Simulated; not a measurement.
Input (B97M-V/def2-TZVPD):

Input:
```yaml
crystal:
  periodic: [false, false, false]
  atoms:
    - {symbol: C, position_ang: [0.37929460, 0.55476049, 0.30227314]}
    - {symbol: C, position_ang: [0.02534738, -0.76307343, -0.03003155]}
    - {symbol: O, position_ang: [0.69996098, 1.63440694, -0.15189047]}
    - {symbol: O, position_ang: [-1.12129664, -1.30302412, -0.06769073]}
    - {symbol: H, position_ang: [0.94283335, -1.40118499, 0.12320002]}
basis:
  gaussian:
    orbitals: def2-TZVPD
hamiltonian:
  xc: {name: B97M-V}
total_charge: -1
output: {forces: true}
```

End of the output:

```
integrals: 0.06 GiB planned
767 factors; their error is unknown
mean field: 0.63 GiB planned
mean field evaluation 1: about -6182.6180 eV, gradient 2.8e1 eV
mean field evaluation 2: about -6158.9386 eV, gradient 1.0e2 eV
mean field evaluation 4: about -6184.3822 eV, gradient 7.6e0 eV
mean field evaluation 8: about -6184.4900 eV, gradient 2.2e-1 eV
mean field evaluation 16: about -6184.4793 eV, gradient 2.8e-4 eV
mean field -6184.47933738 eV, -227.2754236582 hartree, gradient 7.2e-5 eV, S^2 0.000000; 0 other end points of the search recorded, 0 dependent functions left out
the calculation of the forces begins
reference -6184.47940337 eV, -227.2754260831 hartree; 15, 15 occupied and 148, 148 virtual orbitals, 767 factors
Total energy: -6184.47940337 eV, -227.2754260831 hartree
Atom 0 at     0.379295     0.554760     0.302273 Å, force     0.045472     0.235155    -0.045564 eV/Å
Atom 1 at     0.025347    -0.763073    -0.030032 Å, force    -0.111099     0.013139    -0.084158 eV/Å
Atom 2 at     0.699961     1.634407    -0.151890 Å, force    -0.139470    -0.436481     0.088359 eV/Å
Atom 3 at    -1.121297    -1.303024    -0.067691 Å, force     0.240172     0.166260     0.030882 eV/Å
Atom 4 at     0.942833    -1.401185     0.123200 Å, force    -0.035076     0.021927     0.010480 eV/Å
Dipole moment:     0.275098     0.089594    -0.124955 e Å
```

It need not be the lowest isomer of its formula. Whether it binds its extra electron was not tested at this geometry.
